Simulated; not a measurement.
**doublet [H2O3]+ at 6 levels**

We compute a comparison of 6 runs (U-r2SCAN/cc-pVTZ, U-wB97M-V/cc-pVTZ, UB2PLYP/cc-pVTZ, UBLYP/cc-pVTZ, UCAM-B3LYP/cc-pVTZ, RPA@PBE/cc-pVTZ) of doublet [H2O3]+. 

Program for the calculation: unnamed code.

27 further runs of the same task are left out: 27 set aside as unsound or not needed.

### Step 1. The system as given

[H2O3]+: 5 atoms, total charge +1, spin state doublet. As SMILES of the parent species, `OOO`. The shape is that of a PBE0-D4/def2-TZVP optimisation. This is one conformer, not always the lowest. That shape belongs to the parent species and isn't relaxed for this state.

Bond lengths: O1–O2 1.403 Å, O2–O3 1.403 Å, O1–H4 0.968 Å, O3–H5 0.968 Å. Angles: O1–O2–O3 108.0°, O2–O1–H4 102.8°, O2–O3–H5 102.8°.

### Step 2. The energy at U-r2SCAN/cc-pVTZ (run 1)

The input, input.yaml:

```yaml
basis:
  gaussian:
    orbitals: cc-pVTZ
crystal:
  periodic: [false, false, false]
  atoms:
    - {symbol: O, position_ang: [-0.968320, -0.699970, -0.146130]}
    - {symbol: O, position_ang: [-0.133650, -0.043580, 0.770240]}
    - {symbol: O, position_ang: [1.173090, -0.066850, 0.261080]}
    - {symbol: H, position_ang: [-1.310410, 0.028200, -0.685190]}
    - {symbol: H, position_ang: [1.239280, 0.782200, -0.199990]}
total_charge: 1
magnetization:
  spin_polarized: true
  initial_magnetization: 1
hamiltonian:
  xc: r2scan
accuracy: high
output: {orbitals: {seedname: orbitals}}
```

Started as:

```bash
$ dft run input.yaml --threads 1 --pin off --max-ram 3480MiB --events-out events.jsonl --progress --plain --runs-dir runs
```

The log of the run:

```text
Warning: RAYON_NUM_THREADS=1 ignored (pool sized by the plan → 1); use --threads N
Functional definition: r2SCAN
  name "r2SCAN"
  parameter k0 = 0.174
  parameter k1 = 0.065
  parameter a1 = 4.9479
  exchange = r2scan_x(k0 = k0, k1 = k1, a1 = a1)
  correlation = r2scan_c
2102 factors; integrals over basis functions are off by at most 3.0e-9 eV
mean field evaluation 1: about -6148.9140 eV, gradient 5.3e1 eV
mean field evaluation 2: about -6119.7552 eV, gradient 1.0e2 eV
mean field evaluation 4: about -6156.7506 eV, gradient 4.2e0 eV
mean field evaluation 8: about -6156.8275 eV, gradient 4.4e-1 eV
mean field evaluation 16: about -6156.8286 eV, gradient 1.9e-3 eV
mean field evaluation 32: about -6153.7682 eV, gradient 2.7e1 eV
mean field -6156.82855527 eV, -226.2592761578 hartree, gradient 1.6e-8 eV, S^2 0.754364; 6 other end points of the search recorded, 0 dependent functions left out
reference -6156.82855629 eV, -226.2592761954 hartree; 13, 12 occupied and 105, 106 virtual orbitals, 2102 factors
Total energy: -6156.82855629 eV, -226.2592761954 hartree
```

Wall time 20 s (1 thread of Arm Neoverse V1, shared host); peak memory 0.42 GiB.

### Step 3. The energy at U-wB97M-V/cc-pVTZ (run 2)

The input, run.yaml:

```yaml
basis:
  gaussian: {orbitals: cc-pVTZ}
crystal:
  periodic: [false, false, false]
  atoms:
    - symbol: O
      position_ang: [-0.968320, -0.699970, -0.146130]
    - symbol: O
      position_ang: [-0.133650, -0.043580, 0.770240]
    - symbol: O
      position_ang: [1.173090, -0.066850, 0.261080]
    - symbol: H
      position_ang: [-1.310410, 0.028200, -0.685190]
    - symbol: H
      position_ang: [1.239280, 0.782200, -0.199990]
accuracy: high
magnetization: {spin_polarized: true, initial_magnetization: 1}
total_charge: 1
hamiltonian: {xc: {name: wB97M-V}}
output: {orbitals: {seedname: orbitals}}
```

Started as:

```bash
$ dft run run.yaml --threads 1 --pin off --max-ram 3480MiB --events-out events.jsonl --progress --plain --runs-dir runs
```

The log of the run (excerpt; [...] marks lines left out):

```text
Warning: RAYON_NUM_THREADS=1 ignored (pool sized by the plan → 1); use --threads N
Functional definition: wB97M-V
  name "wB97M-V"
[...]
  gx(w, u) = 1 - cx + cx01*u + cx10*w
  gss(w, u) = css00 + css04*u^4 + css10*w + css20*w^2 + css43*w^4*u^3
  gos(w, u) = cos00 + cos10*w + (cos20 + cos21*u)*w^2 + (cos60 + cos61*u)*w^6
[...]
      + integral(e_c_pw_mod_opposite_spin*gos(b97_w_opposite, b97_u_opposite)) + vv10(b, c)
2102 factors; integrals over basis functions are off by at most 3.0e-9 eV
235 factors; integrals over basis functions are off by at most 2.1e-9 eV
[...]
mean field -6157.61523941 eV, -226.2881862667 hartree, gradient 8.8e-8 eV, S^2 0.754076; 4 other end points of the search recorded, 0 dependent functions left out
reference -6157.61524215 eV, -226.2881863675 hartree; 13, 12 occupied and 105, 106 virtual orbitals, 2102 factors
Total energy: -6157.61524215 eV, -226.2881863675 hartree
```

It took 99 s on 1 thread of Arm Neoverse V1, shared host; peak memory 0.76 GiB.

Runs 3 to 5 aren't shown in full; the table further down has their settings and results.

### Step 4. A single-point energy at RPA@PBE/cc-pVTZ (run 6)

The input, molecule.yaml:

```yaml
crystal:
  periodic: [false, false, false]
  atoms:
    - {symbol: O, position_ang: [-0.968320, -0.699970, -0.146130]}
    - {symbol: O, position_ang: [-0.133650, -0.043580, 0.770240]}
    - {symbol: O, position_ang: [1.173090, -0.066850, 0.261080]}
    - {symbol: H, position_ang: [-1.310410, 0.028200, -0.685190]}
    - {symbol: H, position_ang: [1.239280, 0.782200, -0.199990]}
basis:
  gaussian:
    orbitals: cc-pVTZ
total_charge: 1
accuracy: high
magnetization:
  spin_polarized: true
  initial_magnetization: 1
correlation:
  method: rpa
  frozen_orbitals: {H: 0, O: 1}
hamiltonian:
  xc: pbe
```

Started as:

```bash
$ dft run molecule.yaml --threads 1 --pin off --max-ram 3480MiB --events-out events.jsonl --progress --plain --runs-dir runs
```

The log of the run (excerpt; [...] marks lines left out):

```text
Warning: RAYON_NUM_THREADS=1 ignored (pool sized by the plan → 1); use --threads N
Functional definition: PBE
  name "PBE"
[...]
2102 factors; integrals over basis functions are off by at most 3.0e-9 eV
[...]
mean field -6153.90634187 eV, -226.1518867964 hartree, gradient 6.8e-8 eV, S^2 0.751936; 8 other end points of the search recorded, 0 dependent functions left out
3 core orbitals not correlated: weight in the atoms' cores, before any rotation towards them, 1.000 or more for the frozen orbitals, at most 0.000 for the correlated occupied ones
reference -6126.96616171 eV, -225.1618534362 hartree; 10, 9 occupied and 105, 106 virtual orbitals, 2102 factors
Total energy: -6157.38218250 eV, -226.2796215832 hartree
```

Wall time 29 s (1 thread of Arm Neoverse V1, shared host); peak memory 0.54 GiB.

### Step 5. The series

| run | level | frozen core orbitals | energy (Eh) | HOMO energy (eV) | LUMO energy (eV) | ⟨S²⟩ | wall time |
| --- | --- | --- | --- | --- | --- | --- | --- |
| 1 | U-r2SCAN/cc-pVTZ | – | -226.259276 | -16.39 | -15.45 | 0.754 | 20 s |
| 2 | U-wB97M-V/cc-pVTZ | – | -226.288186 | -20.42 | -12.05 | 0.754 | 99 s |
| 3 | UB2PLYP/cc-pVTZ | 3 | -226.208987 | -19.90 | -12.13 | 0.759 | 25 s |
| 4 | UBLYP/cc-pVTZ | – | -226.355246 | -15.91 | -15.67 | 0.752 | 9.9 s |
| 5 | UCAM-B3LYP/cc-pVTZ | – | -226.280363 | -19.52 | -13.22 | 0.754 | 17 s |
| 6 | RPA@PBE/cc-pVTZ | 3 | -226.279622 | – | – | 0.752 | 29 s |

### Step 6. What came out

| quantity | value |
| --- | --- |
| run 6: total energy | -226.27962 Eh |
| run 6: RPA correlation energy (valence) | -1117.8 mEh |
| run 6: ⟨S²⟩ of the reference determinant | 0.752 |

In words: Totals of different functionals can't be ranked against each other. All runs together took 3.3 min, the longest 99 s.
